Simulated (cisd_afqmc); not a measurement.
Input (AFQMC/CISD/cc-pV(T+d)Z; cisd_afqmc is a phaseless AFQMC code with CISD trial states that reads the integrals written by the unnamed code): A basis named .json is the Basis Set Exchange file of that set.

Unnamed-code input:
```python
import cisd_afqmc

open("ham.yaml", "w").write("""\
crystal:
  periodic: [false, false, false]
  atoms:
    - {symbol: C, position_ang: [-0.06018308, -0.01735452, 1.09905813]}
    - {symbol: S, position_ang: [0.03032134, 0.01073670, -0.68994493]}
    - {symbol: H, position_ang: [-0.57140219, 0.87054991, 1.50068416]}
    - {symbol: H, position_ang: [-0.53316008, -0.93744255, 1.47422941]}
    - {symbol: H, position_ang: [0.98051931, -0.00076746, 1.46985648]}
basis:
  gaussian:
    orbitals: cc-pV_T+d_Z.json
magnetization: {spin_polarized: true, initial_magnetization: 1}
correlation: {method: ccsd, electrons: outside_noble_gas, hamiltonian_folder: ham}
""")
rep = cisd_afqmc.dft("ham.yaml")
e_ccsd = rep["correlation"]["coupled_cluster"]["energy"]["hartree"]
out = cisd_afqmc.run("ham", e_ccsd, trial="CISD", walkers=1000, populations=1, threads=12, dt=0.005, steps=40, early=24, settle=10, least=100,
    cut=5e-5, rank_cut=2e-4, target=0.0004, seconds=1000, seed=4, memory=62639, gpu=True)
```

Output:

```
orbitals 105, occupied [7, 6], factors 538 of 624, rank of the doubles 485 of 1280
E(HF) = -437.152867
E(CCSD) on the cut factors = -437.513422, shift to the whole factors -0.000007
Energy of the trial state on the determinant = -437.513370
  tau behind 7.2 of longer steps, mean of the populations' last blocks
   2.0  -437.52800
   4.0  -437.52866
   6.0  -437.52931
   8.0  -437.53081
  10.0  -437.52925
  12.0  -437.52974
  14.0  -437.52819
  16.0  -437.52851
  18.0  -437.52955
  20.0  -437.52873
  22.0  -437.52930
blocks 100 (0 outliers left out), error by blocks joined: 1: 0.00015, 2: 0.00019, 4: 0.00023, 8: 0.00022
E(AFQMC/CISD) = -437.52920 +/- 0.00023
```
